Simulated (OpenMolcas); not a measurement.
**AlClF (SMILES [F][Al][Cl]) at 3 levels**

Wanted: a comparison of 3 runs (UHF/STO-3G, UM06-2X/STO-3G, ROMP2/STO-3G) of AlClF. 

Program for the calculation: OpenMolcas 26.06.

## 1. The system as given

The species is AlClF (3 atoms), meant as a doublet with charge 0. SMILES: `[F][Al][Cl]`. One bond was lengthened or shortened from a relaxed shape.

Bond lengths: F1–Al2 1.664 Å, Al2–Cl3 2.564 Å. Angles: F1–Al2–Cl3 132.1°.

## 2. A single-point energy at UHF/STO-3G (run 1)

coord.xyz reads:

```xyz
3

F     -1.545146     1.238870    -0.719935
Al    -0.777986    -0.212200    -0.447445
Cl     1.437120    -0.793970     0.706020
```

job.input reads:

```
&GATEWAY
  BasLib=$CurrDir
  Coord=coord.xyz
  Basis=STO-3G
  Group=NoSym

&SEWARD

&SCF
  UHF
  Spin=2
  Thresholds=1e-10 1e-07 1e-07 1e-05
  PrOrbitals=1 1
```

The basis set STO-3G is read from a file made from the Basis Set Exchange's data (not shown).

On the command line:

```sh
$ export MOLCAS_MEM=1860
$ pymolcas job.input > job.log
```

Standard output:

```text
--- Start Module: gateway ---
[...]
--- Stop Module: gateway /rc=_RC_ALL_IS_WELL_ ---
--- Start Module: seward ---
[...]
      Basis functions           23
--- Stop Module: seward /rc=_RC_ALL_IS_WELL_ ---
--- Start Module: scf ---
[...]
       Convergence after  16 Iterations
[...]
::    Total SCF energy                               -791.6645397322
[...]
      Total spin, S                                     0.5103170580
[...]
      Total electronic charge=   39.000000
      Total            charge=   -0.000000
[...]
      Dipole Moment (debye):
      Origin of the operator (angstrom)=   -0.0011   -0.1230   -0.0131
                   X= -4.7182E+00               Y=  1.1598E-01               Z= -2.5711E+00           Total=  5.3745E+00
      Quadrupole Moment (debye*angstrom):
[...]
--- Stop Module: scf /rc=_RC_ALL_IS_WELL_ ---
[...]
```

Run time: 1.8 s. Hardware: 1 thread of Arm Neoverse V1, shared host; peak memory 0.37 GiB.

## 3. The energy at UM06-2X/STO-3G (run 2)

coord.xyz is that of step 2.

job.inp reads:

```
* AlClF Kohn-Sham DFT

&gateway
  baslib=$CurrDir
  coord=coord.xyz
  basis=STO-3G
  group=NoSym

&seward
  gridinput
  Grid=UltraFine
  End of Grid

&scf
  uhf
  spin=2
  ksdft=M062X
  thresholds=1e-10 1e-07 1e-07 1e-05
  prorbitals=1 1
```

The basis set STO-3G is read from a file made from the Basis Set Exchange's data (not shown).

On the command line:

```sh
$ export MOLCAS_MEM=1860
$ pymolcas job.inp > job.log
```

Standard output:

```text
--- Start Module: gateway ---
[...]
--- Stop Module: gateway /rc=_RC_ALL_IS_WELL_ ---
--- Start Module: seward ---
[...]
      Basis functions           23
--- Stop Module: seward /rc=_RC_ALL_IS_WELL_ ---
--- Start Module: scf ---
[...]
       Convergence after  15 Iterations
[...]
::    Total KS-DFT energy                            -793.1423133113
[...]
      Total spin, S                                     0.5033570583
[...]
      Total electronic charge=   39.000000
      Total            charge=   -0.000000
[...]
      Dipole Moment (debye):
      Origin of the operator (angstrom)=   -0.0011   -0.1230   -0.0131
                   X= -4.5929E+00               Y=  3.9933E-01               Z= -2.4736E+00           Total=  5.2319E+00
      Quadrupole Moment (debye*angstrom):
[...]
--- Stop Module: scf /rc=_RC_ALL_IS_WELL_ ---
[...]
```

Run time: 6.3 s. Hardware: 1 thread of Arm Neoverse V1, shared host; peak memory 0.37 GiB.

## 4. A single-point energy at ROMP2/STO-3G (run 3)

coord.xyz is that of step 3.

job.input reads:

```
* AlClF ROMP2
&GATEWAY
BasLib
$CurrDir
Coord
coord.xyz
Basis
STO-3G
Group
NoSym
&SEWARD
&SCF
UHF
Spin
2
Thresholds
1e-10 1e-07 1e-07 1e-05
PrOrbitals
1 1
&RASSCF
FileOrb
$Project.UnaOrb
Spin
2
Nactel
1 0 0
Inactive
19
Ras2
1
OutOrbitals
Canonical
OrbListing
Nothing
&CASPT2
IPEA
0.0
Frozen
11
```

The basis set STO-3G is read from a file made from the Basis Set Exchange's data (not shown).

On the command line:

```sh
$ export MOLCAS_MEM=1860
$ pymolcas job.input > job.log
```

Standard output:

```text
--- Start Module: gateway ---
[...]
--- Stop Module: gateway /rc=_RC_ALL_IS_WELL_ ---
[...]
      Basis functions           23
[...]
       Convergence after  16 Iterations
[...]
::    Total SCF energy                               -791.6645397322
[...]
      Total spin, S                                     0.5103170580
[...]
--- Start Module: rasscf ---
[...]
      Number of active orbitals                  1
[...]
      Spin quantum number                      0.5
[...]
      Active orbitals                            1
[...]
      Number of CSFs                             1
[...]
      Number of root(s) required                 1
[...]
      Convergence after 12 iterations
[...]
      printout of CI-coefficients larger than  0.05 for root  1
      energy=    -791.660942
      conf/sym  1     Coeff  Weight
             1  u   1.00000 1.00000
      Natural orbitals and occupation numbers for root  1
      sym 1:   1.000000
      ************************************************************************************************************************
      *                                                    Final results                                                     *
[...]
::    RASSCF root number  1 Total energy:   -791.66094204
[...]
      Total electronic charge=   39.000000
      Total            charge=   -0.000000
[...]
      Dipole Moment (debye):
      Origin of the operator (angstrom)=   -0.0011   -0.1230   -0.0131
                   X= -4.8964E+00               Y=  1.2992E-01               Z= -2.6672E+00           Total=  5.5772E+00
      Quadrupole Moment (debye*angstrom):
[...]
--- Stop Module: rasscf /rc=_RC_ALL_IS_WELL_ ---
--- Start Module: caspt2 ---
[...]
 ###    WARNING: User changed nr of frozen orbitals.                         ###
 ###############################################################################
[...]
      E2 (Variational):          -0.0455831555
      Total energy:            -791.7065251980
[...]
      Reference weight:           0.96789
[...]
::    CASPT2 Root  1     Total energy:   -791.70652520
[...]
--- Stop Module: caspt2 /rc=_RC_ALL_IS_WELL_ ---
[...]
```

Wall time 2.6 s (1 thread of Arm Neoverse V1, shared host); peak memory 0.37 GiB.

## 5. All runs side by side

| run | level | integration grid | frozen core orbitals | energy (Eh) | dipole moment (D) | HOMO energy (eV) | LUMO energy (eV) | wall time |
| --- | --- | --- | --- | --- | --- | --- | --- | --- |
| 1 | UHF/STO-3G | – | – | -791.664540 | 5.37 | -6.50 | 4.05 | 1.8 s |
| 2 | UM06-2X/STO-3G | UltraFine | – | -793.142313 | 5.23 | -4.46 | 1.08 | 6.3 s |
| 3 | ROMP2/STO-3G | – | 11 | -791.706525 | – | – | – | 2.6 s |

## 6. Outcome

| quantity | value |
| --- | --- |
| run 3: total energy | -791.70653 Eh |

In words: In runs 1, 2, 3 the basis is minimal, so dipoles, gaps and forces are rough. All runs together took 11 s, the longest 6.3 s.
